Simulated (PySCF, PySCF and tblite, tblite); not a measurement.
# C4H7NO: a path driven as rotation about a bond, and NMR exchange

Aim: the barrier and rate of rotation about a bond in C4H7NO (`CN/C=C\C=O`), and what it does to NMR lines.

Programs: PySCF 2.14.0 with density-fitted response routines of our own, and tblite 0.8.0. All values are computed, except where a source is named. Atoms count from 0 throughout.

## 1. The molecule as given

13 atoms, charge 0, multiplicity 1; geometry from: force field or distance geometry start.

Bonds of the start (Å): C0–H6 1.09, C0–H7 1.09, C0–H8 1.09, C0–N1 1.46, C2–C3 1.35, C2–H10 1.09, C3–C4 1.50, C3–H11 1.07, C4–H12 1.11, C4–O5 1.22, N1–C2 1.35, N1–H9 1.04.

## 2. GFN2-xTB relaxation, start minimum

The job: settings as JSON, then the geometry in Å.

```
{"job": {"xc": "GFN2-xTB", "basis": "xTB", "kind": "relax"}, "charge": 0, "multiplicity": 1}
C      2.110400    -0.432400    -0.105500
N      0.734400    -0.164800     0.288300
C     -0.094400     0.717600    -0.313600
C     -1.440500     0.771200    -0.268200
C     -2.251300    -0.222000     0.504400
O     -1.801800    -1.231700     1.018200
H      2.125200    -0.954900    -1.066300
H      2.603000    -1.048500     0.649900
H      2.672900     0.499300    -0.198300
H      0.241500    -0.964200     0.729100
H      0.422100     1.471000    -0.902700
H     -1.996700     1.534100    -0.775600
H     -3.329100     0.025600     0.559600
```

The run is started by

```
OMP_NUM_THREADS=1 python ens_run.py task.json out
```

This one command runs the whole study; its stages follow in the order run.

The program printed:

```text
step      E/eV     max force
  0    -519.14240    2.467
  1    -519.22656    0.767
  2    -519.24273    0.461
  3    -519.25602    0.401
  4    -519.26707    0.443
  5    -519.27520    0.380
  6    -519.28592    0.377
  7    -519.29579    0.274
  8    -519.30204    0.231
  9    -519.30662    0.215
 10    -519.31134    0.164
 11    -519.31593    0.198
 12    -519.32005    0.168
 13    -519.32306    0.120
 14    -519.32515    0.114
 15    -519.32668    0.098
 16    -519.32772    0.085
 17    -519.32848    0.073
 18    -519.32919    0.082
 19    -519.32996    0.080
 20    -519.33076    0.078
 21    -519.33150    0.092
 22    -519.33212    0.112
 23    -519.33264    0.095
 24    -519.33312    0.062
 25    -519.33357    0.055
 26    -519.33398    0.072
 27    -519.33441    0.084
 28    -519.33489    0.070
 29    -519.33538    0.048
 30    -519.33575    0.039
 31    -519.33600    0.040
 32    -519.33623    0.048
 33    -519.33651    0.043
 34    -519.33682    0.042
 35    -519.33710    0.045
 36    -519.33737    0.046
 37    -519.33770    0.046
 38    -519.33808    0.052
 39    -519.33847    0.048
 40    -519.33880    0.045
 41    -519.33912    0.046
 42    -519.33951    0.056
 43    -519.33998    0.062
 44    -519.34042    0.053
 45    -519.34083    0.048
 46    -519.34128    0.054
 47    -519.34178    0.060
 48    -519.34230    0.050
 49    -519.34277    0.049
 50    -519.34316    0.041
 51    -519.34352    0.046
 52    -519.34391    0.050
 53    -519.34424    0.102
 54    -519.34489    0.083
 55    -519.34569    0.051
 56    -519.34678    0.055
 57    -519.34707    0.037
 58    -519.34723    0.045
 59    -519.34732    0.032
 60    -519.34740    0.025
 61    -519.34759    0.033
 62    -519.34777    0.046
 63    -519.34799    0.041
 64    -519.34822    0.041
 65    -519.34848    0.040
 66    -519.34874    0.037
 67    -519.34895    0.046
 68    -519.34901    0.056
 69    -519.34924    0.029
 70    -519.34937    0.027
 71    -519.34959    0.031
 72    -519.34969    0.030
 73    -519.34979    0.027
 74    -519.34992    0.028
 75    -519.35009    0.031
 76    -519.35030    0.039
 77    -519.35051    0.035
 78    -519.35067    0.023
 79    -519.35076    0.021
 80    -519.35083    0.019
 81    -519.35089    0.016
 82    -519.35096    0.015
 83    -519.35100    0.013
 84    -519.35101    0.007
 85    -519.35102    0.005
 86    -519.35102    0.004
 87    -519.35103    0.004
 88    -519.35103    0.003
```

Relaxing gained 0.209 eV and moved the atoms by 0.30 Å on average (rms).

## 3. Relaxed scan, rotation

The job: settings as JSON, then the geometry in Å.

```
{"job": {"xc": "GFN2-xTB", "basis": "xTB", "coordinate": [["t", [1, 2, 3, 4], 0.25], ["t", [1, 2, 3, 11], 0.25], ["t", [10, 2, 3, 4], 0.25], ["t", [10, 2, 3, 11], 0.25]], "kind": "drive"}, "charge": 0, "multiplicity": 1}
C      2.056951    -0.451318    -0.103650
N      0.641136    -0.303913     0.050041
C     -0.073519     0.746448    -0.330826
C     -1.429150     0.825980    -0.153850
C     -2.160692    -0.227447     0.458024
O     -1.685404    -1.280946     0.878392
H      2.287226    -1.328464    -0.713811
H      2.537692    -0.577586     0.869886
H      2.472666     0.432165    -0.588302
H      0.086188    -1.047158     0.487513
H      0.469528     1.561168    -0.799908
H     -1.959052     1.703268    -0.482165
H     -3.247958    -0.051710     0.547999
```

The program printed:

```text
point  coordinate     E/eV
  0     13.900     -519.29356
  1     27.700     -519.11622
  2     41.600     -518.81338
  3     56.000     -518.40685
  4     70.900     -517.95734
  5     86.500     -517.49942
  6    108.700     -517.75191
  7    123.800     -518.22310
  8    138.200     -518.61393
  9    152.300     -518.91517
 10    166.200     -519.09866
 11    180.000     -519.16046
```

The highest point is number 5, 41.4 kcal/mol above the first.

## 4. Nudged elastic band, leg 1

Changed since step 3:

```diff
@@ -1,2 +1,2 @@
-{"job": {"xc": "GFN2-xTB", "basis": "xTB", "coordinate": [["t", [1, 2, 3, 4], 0.25], ["t", [1, 2, 3, 11], 0.25], ["t", [10, 2, 3, 4], 0.25], ["t", [10, 2, 3, 11], 0.25]], "kind": "drive"}, "charge": 0, "multiplicity": 1}
+{"job": {"xc": "GFN2-xTB", "basis": "xTB", "kind": "neb"}, "charge": 0, "multiplicity": 1}
 C      2.056951    -0.451318    -0.103650
```

The program printed:

```text
image   E - E0 / eV
  0       0.0000
  1       0.2232
  2       0.9339
  3       1.9673
  4       0.6733
  5       0.2230
  6       0.1890
```

The run did not converge, so its numbers are no properties of the molecule.

## 5. Saddle search, leg 1

The job: settings as JSON, then the geometry in Å.

```
{"job": {"xc": "GFN2-xTB", "basis": "xTB", "kind": "saddle"}, "charge": 0, "multiplicity": 1}
C      1.981391    -0.502935    -0.125762
N      0.630001    -0.278381    -0.578557
C     -0.074361     0.819922    -0.384797
C     -1.488552     0.691750    -0.334547
C     -1.989053     0.003069     0.782081
O     -1.380964    -0.503488     1.726520
H      2.479703    -1.204648    -0.792800
H      1.979445    -0.918155     0.884419
H      2.522747     0.441608    -0.115505
H      0.091921    -1.115886    -0.782732
H      0.494289     1.627534     0.064946
H     -2.150843     0.892478    -1.150442
H     -3.095724     0.047131     0.807176
```

The program printed:

```text
step      E/eV     max force
  0    -517.49942   0.8656
  1    -517.49994   0.7769
  2    -517.47696   0.6905
  3    -517.44565   0.5983
  4    -517.41135   0.4719
  5    -517.38786   0.3045
  6    -517.39541   0.1616
  7    -517.40360   0.1883
  8    -517.40546   0.0858
  9    -517.40166   0.3919
 10    -517.40682   0.0318
 11    -517.40825   0.0349
 12    -517.40857   0.0947
 13    -517.40865   0.0110
 14    -517.40891   0.0270
 15    -517.40898   0.0082
 16    -517.40899   0.0000
lowest wavenumbers (cm-1): -1250.6 98.4 128.1 188.6 235.7 337.9
```

Point group C1; 1 imaginary mode, 1251i cm⁻¹, carried by H11, H10. Steps downhill from it reached both ends.

## 6. DFT refinement, start: B3LYP-D3(BJ)/def2-SVP

The job: settings as JSON, then the geometry in Å.

```
{"job": {"xc": "B3LYP", "basis": "def2-SVP", "kind": "refine"}, "charge": 0, "multiplicity": 1}
C      2.056951    -0.451318    -0.103650
N      0.641136    -0.303913     0.050041
C     -0.073519     0.746448    -0.330826
C     -1.429150     0.825980    -0.153850
C     -2.160692    -0.227447     0.458024
O     -1.685404    -1.280946     0.878392
H      2.287226    -1.328464    -0.713811
H      2.537692    -0.577586     0.869886
H      2.472666     0.432165    -0.588302
H      0.086188    -1.047158     0.487513
H      0.469528     1.561168    -0.799908
H     -1.959052     1.703268    -0.482165
H     -3.247958    -0.051710     0.547999
```

The program printed:

```text
step      E/eV     max force
  0     -7793.49791   0.6772
  1     -7793.53658   0.1230
  2     -7793.53691   0.0123
```

Wall time 17 s (1 thread of AMD EPYC 9R14, shared host); peak memory 0.57 GiB.

Gain 0.039 eV; displacement 0.03 Å root mean square.

**DFT refinement, saddle of leg 1: B3LYP-D3(BJ)/def2-SVP**

The job: settings as JSON, then the geometry in Å.

```
{"job": {"xc": "B3LYP", "basis": "def2-SVP", "kind": "refine"}, "charge": 0, "multiplicity": 1}
C      2.114785    -0.488409    -0.237737
N      0.692171    -0.414246    -0.439864
C     -0.073755     0.625597    -0.229513
C     -1.488158     0.545449    -0.273113
C     -2.223907     0.198222     0.857174
O     -1.827348    -0.121080     1.981183
H      2.609678    -0.816205    -1.153577
H      2.343061    -1.201582     0.556399
H      2.495636     0.490712     0.046437
H      0.226114    -1.277506    -0.703946
H      0.455066     1.509790     0.135525
H     -2.014098     0.749388    -1.185058
H     -3.309245     0.199869     0.646090
```

The program printed:

```text
step      E/eV     max force
  0     -7791.31345   1.0176
  1     -7791.41858   0.2145
  2     -7791.42346   0.5184
  3     -7791.42935   0.1473
  4     -7791.43688   0.2397
  5     -7791.44061   0.1653
  6     -7791.44022   0.3981
  7     -7791.44323   0.0815
  8     -7791.44428   0.2044
  9     -7791.44421   0.0624
 10     -7791.44528   0.0334
 11     -7791.44639   0.0203
 12     -7791.44728   0.0399
 13     -7791.44742   0.0736
 14     -7791.44758   0.0177
 15     -7791.44770   0.0356
 16     -7791.44770   0.0185
 17     -7791.44764   0.0477
 18     -7791.44772   0.0304
 19     -7791.44769   0.0545
 20     -7791.44770   0.0498
 21     -7791.44772   0.0266
 22     -7791.44774   0.0199
 23     -7791.44774   0.0102
```

Wall time 2.3 min (1 thread of AMD EPYC 9R14, shared host); peak memory 0.57 GiB.

The energy fell by 0.134 eV, and the atoms moved 0.16 Å (root mean square).

DFT refinement, end: B3LYP-D3(BJ)/def2-SVP:

The job: settings as JSON, then the geometry in Å.

```
{"job": {"xc": "B3LYP", "basis": "def2-SVP", "kind": "refine"}, "charge": 0, "multiplicity": 1}
C      2.209426    -0.369269    -0.373156
N      0.796649    -0.461907    -0.616578
C     -0.148196     0.113306     0.136892
C     -1.486844     0.017278    -0.049250
C     -2.388846     0.699279     0.834679
O     -2.073906     1.391385     1.783002
H      2.727851     0.015463    -1.254990
H      2.630055    -1.348150    -0.125193
H      2.387508     0.307383     0.459886
H      0.500401    -1.041257    -1.387926
H      0.204900     0.714365     0.965471
H     -1.901739    -0.566661    -0.856789
H     -3.459601     0.548434     0.587471
```

The program printed:

```text
step      E/eV     max force
  0     -7793.22211   0.5847
  1     -7793.26129   0.1622
  2     -7793.26174   0.0220
  3     -7793.26178   0.0184
  4     -7793.26180   0.0058
```

It took 28 s on 1 thread of AMD EPYC 9R14, shared host; peak memory 0.55 GiB.

Relaxing gained 0.040 eV and moved the atoms by 0.04 Å on average (rms).

## 7. Shieldings, start: PBE0/pcSseg-1

The job: settings as JSON, then the geometry in Å.

```
{"job": {"kind": "nmr", "xc": "PBE0", "basis": "pcSseg-1", "pop": false}, "charge": 0, "multiplicity": 1}
C      2.074124    -0.454505    -0.104784
N      0.648538    -0.320871     0.056346
C     -0.079317     0.735152    -0.325045
C     -1.446277     0.835658    -0.155583
C     -2.193218    -0.223546     0.461716
O     -1.710910    -1.281867     0.883249
H      2.330601    -1.328346    -0.728419
H      2.582031    -0.573209     0.868030
H      2.480851     0.443553    -0.593628
H      0.086978    -1.064641     0.495405
H      0.478925     1.552699    -0.798133
H     -1.962824     1.733213    -0.496089
H     -3.293892    -0.052804     0.556279
```

The program printed:

```text
coarse grid: 10832 points
cycle   1  E = -286.0667719666  dE =  8.263e-01  |g| = 7.667e-01  |ddm| = 3.131e+00
cycle   2  E = -285.5738786648  dE =  4.929e-01  |g| = 1.687e+00  |ddm| = 2.412e+00
cycle   3  E = -286.1853074185  dE = -6.114e-01  |g| = 1.550e-01  |ddm| = 1.933e+00
cycle   4  E = -286.1901938496  dE = -4.886e-03  |g| = 7.628e-02  |ddm| = 1.966e-01
cycle   5  E = -286.1915685454  dE = -1.375e-03  |g| = 1.320e-02  |ddm| = 6.607e-02
cycle   6  E = -286.1916045132  dE = -3.597e-05  |g| = 5.569e-03  |ddm| = 1.208e-02
cycle   7  E = -286.1916112966  dE = -6.783e-06  |g| = 1.640e-03  |ddm| = 5.174e-03
final grid: 104640 points
cycle   8  E = -286.2346075080  dE = -2.265e-06  |g| = 1.446e-02  |ddm| = 2.609e-02
cycle   9  E = -286.2344820236  dE =  1.255e-04  |g| = 2.933e-02  |ddm| = 3.143e-02
cycle  10  E = -286.2346485040  dE = -1.665e-04  |g| = 2.052e-03  |ddm| = 2.260e-02
cycle  11  E = -286.2346494671  dE = -9.630e-07  |g| = 1.654e-04  |ddm| = 1.789e-03
cycle  12  E = -286.2346494715  dE = -4.395e-09  |g| = 1.238e-04  |ddm| = 2.200e-04
cycle  13  E = -286.2346494746  dE = -3.114e-09  |g| = 2.821e-05  |ddm| = 8.715e-05
cycle  14  E = -286.2346494747  dE = -1.428e-10  |g| = 1.619e-05  |ddm| = 3.791e-05
converged SCF energy = -286.2346494747

GIAO shielding tensors (ppm)
atom      isotropic    diamagn.    paramagn.     s11        s22        s33       span
  0 C      147.134     243.100     -95.966    127.169    129.162    185.072     57.903
  1 N      144.443     329.170    -184.728     26.189    199.328    207.811    181.622
  2 C       26.045     253.674    -227.630    -68.149     27.201    119.082    187.231
  3 C       85.457     259.687    -174.230    -15.330    120.012    151.688    167.018
  4 C       -8.244     243.617    -251.861   -102.684    -18.867     96.820    199.504
  5 O     -206.131     406.431    -612.561   -653.937   -315.409    350.954   1004.891
  6 H       28.092      27.612       0.480     23.687     26.207     34.382     10.695
  7 H       28.091      27.595       0.496     23.685     26.205     34.384     10.700
  8 H       28.800      28.709       0.091     25.993     27.411     32.997      7.004
  9 H       20.758      33.716     -12.959      9.081     20.842     32.350     23.269
 10 H       24.903      31.529      -6.627     22.584     24.032     28.092      5.507
 11 H       26.347      31.635      -5.288     24.918     25.683     28.438      3.520
 12 H       21.994      26.043      -4.049     19.379     22.311     24.291      4.912
```

Wall time 8.2 s (1 thread of AMD EPYC 9R14, shared host); peak memory 0.67 GiB.

Key values: HOMO -6.20 eV, LUMO -0.94 eV; dipole 3.77 D.

## 8. Shieldings, saddle of leg 1: PBE0/pcSseg-1

The job: settings as JSON, then the geometry in Å.

```
{"job": {"kind": "nmr", "xc": "PBE0", "basis": "pcSseg-1", "pop": false}, "charge": 0, "multiplicity": 1}
C      2.101515    -0.481418    -0.180238
N      0.675503    -0.435996    -0.471105
C     -0.142235     0.546169    -0.238662
C     -1.569348     0.425947    -0.426664
C     -2.169163     0.190967     0.824010
O     -1.509481    -0.051740     1.857647
H      2.662378    -0.784821    -1.076340
H      2.291774    -1.204952     0.626733
H      2.436259     0.512307     0.143508
H      0.214299    -1.288453    -0.800869
H      0.367038     1.448491     0.160283
H     -2.068381     0.898447    -1.276852
H     -3.290158     0.225053     0.858550
```

The program printed:

```text
coarse grid: 10832 points
cycle   1  E = -285.9500946955  dE =  9.013e-01  |g| = 8.643e-01  |ddm| = 3.115e+00
cycle   2  E = -283.4744640004  dE =  2.476e+00  |g| = 2.717e+00  |ddm| = 3.501e+00
cycle   3  E = -286.0502388810  dE = -2.576e+00  |g| = 4.819e-01  |ddm| = 3.321e+00
cycle   4  E = -286.1051521960  dE = -5.491e-02  |g| = 2.347e-01  |ddm| = 6.149e-01
cycle   5  E = -286.1152298487  dE = -1.008e-02  |g| = 1.109e-01  |ddm| = 2.190e-01
cycle   6  E = -286.1177710884  dE = -2.541e-03  |g| = 3.194e-02  |ddm| = 1.200e-01
cycle   7  E = -286.1179682840  dE = -1.972e-04  |g| = 1.192e-02  |ddm| = 3.104e-02
cycle   8  E = -286.1180003349  dE = -3.205e-05  |g| = 1.540e-03  |ddm| = 1.057e-02
cycle   9  E = -286.1180010009  dE = -6.661e-07  |g| = 4.762e-04  |ddm| = 2.689e-03
final grid: 104640 points
cycle  10  E = -286.1613277036  dE = -1.512e-05  |g| = 1.094e-02  |ddm| = 2.424e-02
cycle  11  E = -286.1612655781  dE =  6.213e-05  |g| = 2.091e-02  |ddm| = 2.996e-02
cycle  12  E = -286.1613508449  dE = -8.527e-05  |g| = 2.650e-03  |ddm| = 2.373e-02
cycle  13  E = -286.1613523813  dE = -1.536e-06  |g| = 2.925e-04  |ddm| = 2.908e-03
cycle  14  E = -286.1613523908  dE = -9.473e-09  |g| = 2.168e-04  |ddm| = 3.150e-04
cycle  15  E = -286.1613524011  dE = -1.039e-08  |g| = 1.829e-05  |ddm| = 1.669e-04
cycle  16  E = -286.1613524012  dE = -8.964e-11  |g| = 1.152e-05  |ddm| = 3.670e-05
converged SCF energy = -286.1613524012

GIAO shielding tensors (ppm)
atom      isotropic    diamagn.    paramagn.     s11        s22        s33       span
  0 C      147.801     245.300     -97.499    124.622    134.723    184.058     59.435
  1 N       39.569     328.912    -289.343   -122.719     88.655    152.771    275.490
  2 C      -37.521     255.886    -293.407   -168.851    -58.411    114.699    283.550
  3 C      104.344     260.336    -155.992     29.879    115.680    167.472    137.593
  4 C        0.415     241.899    -241.484    -84.770      0.399     85.616    170.386
  5 O     -130.005     408.036    -538.041   -544.714   -163.364    318.064    862.778
  6 H       28.126      26.946       1.180     24.222     26.401     33.755      9.533
  7 H       27.771      27.832      -0.060     23.902     26.040     33.372      9.470
  8 H       27.536      28.773      -1.236     24.296     27.000     31.313      7.017
  9 H       23.111      34.120     -11.010     20.338     24.030     24.964      4.626
 10 H       21.857      31.067      -9.210     18.714     20.747     26.111      7.398
 11 H       27.179      31.799      -4.620     26.171     27.523     27.844      1.673
 12 H       22.924      26.249      -3.325     21.361     21.810     25.601      4.240
```

Wall time 11 s (1 thread of AMD EPYC 9R14, shared host); peak memory 0.67 GiB.

Key values: HOMO -4.95 eV, LUMO -1.81 eV; dipole 7.29 D.

The fields below are evaluated on a grid from the run's orbitals.

Frontier orbitals at PBE0/pcSseg-1, with the share of their density that lies nearest to each atom:

```csv
orbital,energy (eV),lies on
HOMO,-4.95,C3 47 %; O5 28 %; H11 8 %
LUMO,-1.81,C2 49 %; N1 22 %; H10 10 %
```

ELF in a plane through or near 7 of the atoms.

Ten even steps from ' ' (0.00) to '@' (1.00):
```
                                                        
                                                        
                                                        
                                ::======..              
                ::..        ..--**##%%##==              
            ::%%@@%%--      ::**%%%%%%%%--              
            **@@@@@@**      ::##%%--****..  ..          
            ++@@@@@@++  ....  ==####%%++==##%%%%..      
            ::##@@%%++::++++..  ..==::--@@@@@@@@==      
            --++..--**####%%++::::**----@@@@@@@@==      
        ..##@@@@%%--%%**==%%==%%++::%%++--##%%##..      
        ::@@@@@@@@==++##%%%%++%%--%%==--    ..          
        ..%%@@@@##..::##%%**==**++**@@##::              
          ::####::  ..==++--....**@@@@@@##              
                      ..::..    ++@@@@@@%%..            
                                ::%%@@@@==              
                                  ::==::                
                                                        
                                                        
                                                        
```
The map spans 11.9 Å across and 8.5 Å up, centred on the molecule. Atoms in the plane (x, y in Å): C0 (-2.2, 0.1), N1 (-0.8, -0.3), C3 (1.5, -0.7), C4 (2.3, 0.6), O5 (1.7, 1.7), H11 (2.0, -1.6), H12 (3.4, 0.5).

On the surface of density 0.002 e/bohr³ the electrostatic potential runs from -2.77 V near O5 to 2.39 V near H9.

[end of part 1 of 2]
